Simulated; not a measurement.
RuC3H2O3, singlet: from triple and quadruple zeta to the limit

```xyz
9

Ru    0.0229   -0.1057   -0.1559
C    -1.2709    0.4239   -1.3004
O    -2.0816    0.7413   -2.0444
C     0.7609    1.6850    0.2308
O     1.1663    2.7426    0.3493
C    -1.1467   -0.4550    1.3969
O    -1.8958   -0.6924    2.2211
H     0.8898   -0.1094   -1.5326
H    -0.4051   -1.5621   -0.7411
```

RHF determinant, valence electrons correlated, core potentials past Kr. Energies in eV.

| set | X | functions | Hartree–Fock | MP2 correlation | CCSD(T) correlation | time |
| --- | --- | --- | --- | --- | --- | --- |
| def2-TZVPP | 3 | 270 | -11799.5041 | -41.6996 | -42.5537 | 9.5 s on 1 × NVIDIA H100 80GB HBM3 with 2 threads of AMD EPYC 7R13 Processor (Zen 3), on a shared host |
| def2-QZVPP | 4 | 490 | -11800.0073 | -44.4551 | -45.1169 | 80 s on 1 × NVIDIA H100 80GB HBM3 with 2 threads of AMD EPYC 7R13 Processor (Zen 3), on a shared host |

Hartree–Fock is taken to follow E(X) = E∞ + A·exp(−7.88·√X), correlation E(X) = E∞ + B·X^−2.97.

Cautions: no spin-orbit coupling; outer-core shells of the metal frozen.

Work out the CCSD(T) energy at the limit, and how far the shortcut misses it that extrapolates MP2 and adds CCSD(T) minus MP2 from the smaller set.

Hartree–Fock: E∞ = E4 + 0.1377·(E4 − E3) = -11800.0766. Correlation: E∞ = E4 + 0.7407·(E4 − E3) = -47.0155 for CCSD(T) and -46.4962 for MP2. The limit is -11847.0921 eV, 1.968 eV below def2-QZVPP. The shortcut gives a correlation energy of -46.4962 + (-0.8541) = -47.3504, 335 meV lower than the direct value.

The exponents were fitted on light atoms, and def2 sets of heavy atoms don't grow evenly, so the limit is rough here.
